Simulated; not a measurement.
The input, for the program:

```yaml
crystal:
  periodic: [false, false, false]
  atoms:
    - {symbol: Li, position_ang: [0.000000, 0.000000, 0.000000]}
    - {symbol: Li, position_ang: [0.000000, 0.000000, 2.589000]}
basis:
  gaussian: {orbitals: 6-31G}
total_charge: -1
magnetization: {spin_polarized: false, initial_magnetization: 3}
correlation: {method: sc_nevpt2, electrons: valence, active_space: {window: {electrons: 5, orbitals: 5}, states: [{multiplicity: 4, irrep: E1u, weights: [1]}]}}
scf: {lower_state_search: light}
```

```sh
$ dft run in.yaml --threads 1 --pin off --events-out ev --progress --plain --max-ram 2393MiB
```

(1) One thing in this input was set wrong on purpose, beside settings that are merely unusual. What is the gravest fault, and what does the program do?

## Answers

(1) Irrep not in the group. How the run ends: stopped by an error.
```
356 factors; integrals over basis functions are off by at most 1.8e-7 eV
mean field evaluation 1: about -403.3269 eV, gradient 3.3e0 eV
mean field evaluation 2: about -403.3425 eV, gradient 3.3e0 eV
mean field evaluation 4: about -403.8238 eV, gradient 1.5e-1 eV
mean field evaluation 8: about -403.8236 eV, gradient 2.0e-6 eV
mean field evaluation 16: about -403.8281 eV, gradient 2.6e-1 eV
mean field evaluation 32: about -403.8236 eV, gradient 1.7e-3 eV
mean field evaluation 64: about -403.7392 eV, gradient 1.9e-1 eV
mean field evaluation 96: about -403.7670 eV, gradient 4.0e-1 eV
mean field evaluation 128: about -403.8325 eV, gradient 9.9e-2 eV
mean field evaluation 160: about -403.8377 eV, gradient 7.4e-1 eV
mean field evaluation 192: about -403.7782 eV, gradient 1.7e-1 eV
mean field -403.83458855 eV, -14.8406474004 hartree, gradient 1.3e-6 eV, S^2 3.750000; 18 other end points of the search recorded, 0 dependent functions left out
reference -403.82360030 eV, -14.8402435895 hartree; 5, 2 occupied and 13, 16 virtual orbitals, 356 factors
Error: the irrep E1u is not accepted for these orbitals, which take Ag, B3u, B2u, B1g, B1u, B2g, B3g, Au, or 1 to 8
```

The run behind this (2 atoms in its input) lasted 0.24 s of wall time on one thread of Arm Neoverse V1. The host was shared, and the program was a development build.
